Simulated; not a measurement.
`CBO` + `C#CNCN` → `C#CN(C)CN` + `BO`  (substitution at a C–B bond)

Calculated with an electronic-structure code (gas phase, PBE0-D4/def2-TZVP geometries, no zero-point term in ΔE). CCSD(T)/CBS is the MP2 limit (def2-TZVPP, def2-QZVPP) plus CCSD(T) − MP2 in def2-TZVPP, frozen cores. This one scheme is used for every species. Functionals use def2-TZVPP. B3LYP here is the variant with VWN-RPA as its local correlation; programs differ in this. One conformer a species, not always the lowest.

```tsv
level	ΔE (kJ/mol)
B3LYP-D4	68.0
PBE	76.1
CCSD/def2-TZVPP	67.8
CCSD(T)/def2-TZVPP	65.5
```

(1) What does CCSD(T)/CBS give? (An estimate is asked.)

Largest T1 diagnostic among the species: 0.014.

## Answers

(1) The calculation gave: +68.3 kJ/mol. The listed levels differ from it by -0.3, 7.8, -0.5, -2.8 kJ/mol.

The D4 term adds −7.2 kJ/mol with B3LYP and −4.1 kJ/mol with PBE0; it sums over pairs of atoms, weighted by their polarisabilities, and B3LYP, whose exchange is more repulsive, gets the larger term. In def2-TZVPP, CCSD(T) changes the Hartree–Fock value by −6.0 kJ/mol (the triples alone add −2.3 kJ/mol) and MP2 changes it by −7.8 kJ/mol.

CCSD(T)/CBS has its own doubt, a few kJ/mol and more with outer-core shells, so smaller differences from it don't rank the levels.

Wall-clock times of runs on species here (5 to 14 atoms): PBE0-D4/def2-TZVPP single point (4 runs), 0.65 to 3.3 s each; CCSD(T)/def2-TZVPP single point (4 runs), 2.5 s to 16 min each. They ran on 2 to 4 threads of Arm Neoverse V2 (where recorded). Some hosts were shared with other jobs. The program was a development build.
